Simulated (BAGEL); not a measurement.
**SiNH4 (SMILES N[SiH2]): levels of theory compared**

We compute a comparison of 4 runs (UHF/STO-3G, UHF/3-21G, UHF/cc-pVDZ, UHF/def2-SVP) of SiNH4. 

The calculation is run with BAGEL 1.2.2.

3 further runs of the same task are left out: 3 set aside as unsound or not needed.

## (1) The molecule

The species is SiNH4 (6 atoms), meant as a doublet with charge 0. SMILES: `N[SiH2]`. Geometry: relaxed at PBE0-D4/def2-TZVP. This is one conformer, not always the lowest.

Bond lengths: N1–Si2 1.725 Å, N1–H3 1.008 Å, N1–H4 1.008 Å, Si2–H5 1.493 Å, Si2–H6 1.493 Å. Angles: N1–Si2–H5 107.3°, N1–Si2–H6 107.3°, Si2–N1–H3 119.9°, Si2–N1–H4 119.9°, H5–Si2–H6 110.5°, H3–N1–H4 110.9°.

## (2) The energy at UHF/STO-3G (density fitting with qzvpp-jkfit) (run 1)

input.json reads:

```json
{ "bagel" : [

{
  "title" : "molecule",
  "basis" : "sto-3g",
  "df_basis" : "qzvpp-jkfit",
  "angstrom" : true,
  "geometry" : [
    { "atom" : "N", "xyz" : [   -0.062300,   -0.863500,    0.020900 ] },
    { "atom" : "Si", "xyz" : [    0.307400,    0.815300,    0.161600 ] },
    { "atom" : "H", "xyz" : [    0.565000,   -1.475900,   -0.476400 ] },
    { "atom" : "H", "xyz" : [   -0.503600,   -1.346500,    0.787600 ] },
    { "atom" : "H", "xyz" : [    0.657400,    1.307800,   -1.204100 ] },
    { "atom" : "H", "xyz" : [   -0.921600,    1.498900,    0.664300 ] }
  ]
},
{ "title" : "uhf", "nopen" : 1 },
{ "title" : "print", "file" : "orbitals.molden", "orbitals" : true }

]}
```

The run is started by

```
$ BAGEL_NUM_THREADS=1 BAGEL input.json > input.out
```

Log:

```text
* using 1 threads per process

  ===============================================================
  ===============================================================

  *** Geometry ***

  { "atom" : "N", "xyz" : [     -0.117730,     -1.631779,      0.039495 ] },
  { "atom" : "Si", "xyz" : [      0.580902,      1.540694,      0.305380 ] },
  { "atom" : "H", "xyz" : [      1.067695,     -2.789047,     -0.900266 ] },
  { "atom" : "H", "xyz" : [     -0.951666,     -2.544516,      1.488348 ] },
  { "atom" : "H", "xyz" : [      1.242306,      2.471384,     -2.275419 ] },
  { "atom" : "H", "xyz" : [     -1.741572,      2.832510,      1.255345 ] },

  Number of auxiliary basis functions:      277

  Since a DF basis is specified, we compute 2- and 3-index integrals:
    o Being stored without compression. Storage requirement is 0.001 GB

  Number of basis functions:       18
  Number of electrons      :       25

    * METHOD: MOLECULE                             0.05

  *** Open-shell HF ***

  === Nuclear Repulsion ===
    57.5910712154

      * DIIS with orbital gradients will be used.

  === UHF iteration (sto-3g) ===
      0       -341.58739028          0.02528172           0.01
      1       -341.60917279          0.00666990           0.01
      2       -341.61206109          0.00299633           0.01
[... 10 lines of this table left out ...]
     13       -341.61289775          0.00000001           0.01
    * SCF iteration converged.

    * S^2 (UHF) is 0.7516

    * Permanent dipole moment:
           (   -0.444791,     0.126824,    -0.388896) a.u.

    * METHOD: UHF                                  0.12

    * METHOD: PRINT                                0.00

  ===============================================================
```

Wall time 0.3 s (1 thread of Arm Neoverse V1, shared host); peak memory 0.081 GiB.

## (3) The energy at UHF/3-21G (density fitting with qzvpp-jkfit) (run 2)

input.json reads:

```json
{ "bagel" : [

{
  "title" : "molecule",
  "basis" : "3-21g",
  "df_basis" : "qzvpp-jkfit",
  "geometry" : [
    { "atom" : "N", "xyz" : [ -0.11772994, -1.63177851,  0.03949528 ] },
    { "atom" : "Si", "xyz" : [  0.58090181,  1.54069371,  0.30537974 ] },
    { "atom" : "H", "xyz" : [  1.06769526, -2.78904679, -0.90026553 ] },
    { "atom" : "H", "xyz" : [ -0.95166608, -2.54451623,  1.48834830 ] },
    { "atom" : "H", "xyz" : [  1.24230595,  2.47138383, -2.27541923 ] },
    { "atom" : "H", "xyz" : [ -1.74157160,  2.83251049,  1.25534506 ] }
  ]
},
{
  "title" : "uhf",
  "nopen" : 1
},
{
  "title" : "print",
  "file" : "orbitals.molden",
  "orbitals" : true
}

]}
```

The run is started by

```
$ BAGEL_NUM_THREADS=1 BAGEL input.json > input.out
```

Log:

```text
* using 1 threads per process

  ===============================================================
  ===============================================================

  *** Geometry ***

  { "atom" : "N", "xyz" : [     -0.117730,     -1.631779,      0.039495 ] },
  { "atom" : "Si", "xyz" : [      0.580902,      1.540694,      0.305380 ] },
  { "atom" : "H", "xyz" : [      1.067695,     -2.789047,     -0.900266 ] },
  { "atom" : "H", "xyz" : [     -0.951666,     -2.544516,      1.488348 ] },
  { "atom" : "H", "xyz" : [      1.242306,      2.471384,     -2.275419 ] },
  { "atom" : "H", "xyz" : [     -1.741572,      2.832510,      1.255345 ] },

  Number of auxiliary basis functions:      277

  Since a DF basis is specified, we compute 2- and 3-index integrals:
    o Being stored without compression. Storage requirement is 0.002 GB

  Number of basis functions:       30
  Number of electrons      :       25

    * METHOD: MOLECULE                             0.05

  *** Open-shell HF ***

  === Nuclear Repulsion ===
    57.5910711917

      * DIIS with orbital gradients will be used.

  === UHF iteration (3-21g) ===
      0       -343.75557317          0.06888181           0.01
      1       -343.81498048          0.03658751           0.01
      2       -343.83019956          0.02220241           0.01
[... 12 lines of this table left out ...]
     15       -343.83752811          0.00000001           0.01
    * SCF iteration converged.

    * S^2 (UHF) is 0.7539

    * Permanent dipole moment:
           (   -0.331156,     0.491410,    -0.330159) a.u.

    * METHOD: UHF                                  0.20

    * METHOD: PRINT                                0.00

  ===============================================================
```

Run time: 0.38 s. Hardware: 1 thread of Arm Neoverse V1, shared host; peak memory 0.081 GiB.

Run 3 isn't shown in full; the table further down has it.

## (4) A single-point energy at UHF/def2-SVP (density fitting with qzvpp-jkfit) (run 4)

input.json reads:

```json
{ "bagel" : [

{
  "title" : "molecule",
  "basis" : "svp",
  "df_basis" : "qzvpp-jkfit",
  "angstrom" : true,
  "geometry" : [
    { "atom" : "N", "xyz" : [      -0.062300,      -0.863500,       0.020900 ] },
    { "atom" : "Si", "xyz" : [       0.307400,       0.815300,       0.161600 ] },
    { "atom" : "H", "xyz" : [       0.565000,      -1.475900,      -0.476400 ] },
    { "atom" : "H", "xyz" : [      -0.503600,      -1.346500,       0.787600 ] },
    { "atom" : "H", "xyz" : [       0.657400,       1.307800,      -1.204100 ] },
    { "atom" : "H", "xyz" : [      -0.921600,       1.498900,       0.664300 ] }
  ]
},

{ "title" : "uhf", "nopen" : 1 },

{ "title" : "print", "file" : "orbitals.molden", "orbitals" : true }

]}
```

The run is started by

```
$ BAGEL_NUM_THREADS=1 BAGEL input.json > input.out
```

Log:

```text
* using 1 threads per process

  ===============================================================
  ===============================================================

  *** Geometry ***

  { "atom" : "N", "xyz" : [     -0.117730,     -1.631779,      0.039495 ] },
  { "atom" : "Si", "xyz" : [      0.580902,      1.540694,      0.305380 ] },
  { "atom" : "H", "xyz" : [      1.067695,     -2.789047,     -0.900266 ] },
  { "atom" : "H", "xyz" : [     -0.951666,     -2.544516,      1.488348 ] },
  { "atom" : "H", "xyz" : [      1.242306,      2.471384,     -2.275419 ] },
  { "atom" : "H", "xyz" : [     -1.741572,      2.832510,      1.255345 ] },

  Number of auxiliary basis functions:      277

  Since a DF basis is specified, we compute 2- and 3-index integrals:
    o Being stored without compression. Storage requirement is 0.006 GB

  Number of basis functions:       52
  Number of electrons      :       25

    * METHOD: MOLECULE                             0.07

  *** Open-shell HF ***

  === Nuclear Repulsion ===
    57.5910712154

      * DIIS with orbital gradients will be used.

  === UHF iteration (svp) ===
      0       -345.42442053          0.04839333           0.02
      1       -345.51238238          0.02984050           0.02
      2       -345.53854280          0.01772963           0.02
[... 12 lines of this table left out ...]
     15       -345.55249826          0.00000001           0.02
    * SCF iteration converged.

    * S^2 (UHF) is 0.7547

    * Permanent dipole moment:
           (   -0.215252,     0.506765,    -0.233758) a.u.

    * METHOD: UHF                                  0.45

    * METHOD: PRINT                                0.01

  ===============================================================
```

It took 0.69 s on 1 thread of Arm Neoverse V1, shared host; peak memory 0.081 GiB.

## (5) Overview of the runs

```csv
run,level,integral approximation,energy (Eh),dipole moment (D),⟨S²⟩,wall time
1,UHF/STO-3G (density fitting with qzvpp-jkfit),qzvpp-jkfit,-341.612898,1.54,0.752,0.3 s
2,UHF/3-21G (density fitting with qzvpp-jkfit),qzvpp-jkfit,-343.837528,1.72,0.754,0.38 s
3,UHF/cc-pVDZ (density fitting with cc-pvtz-jkfit),cc-pvtz-jkfit,-345.686344,1.53,0.756,0.76 s
4,UHF/def2-SVP (density fitting with qzvpp-jkfit),qzvpp-jkfit,-345.552498,1.52,0.755,0.69 s
```

## (6) Outcome

| quantity | value |
| --- | --- |
| run 4: total energy | -345.55250 Eh |
| run 4: dipole moment | 1.52 D |
| run 4: ⟨S²⟩ | 0.755 |

In words: The dipole moment (its size) runs from 1.52 D (UHF/def2-SVP) to 1.72 D (UHF/3-21G). In run 1 the basis is minimal, so the values are rough. All runs together took 2.1 s, the longest 0.76 s.
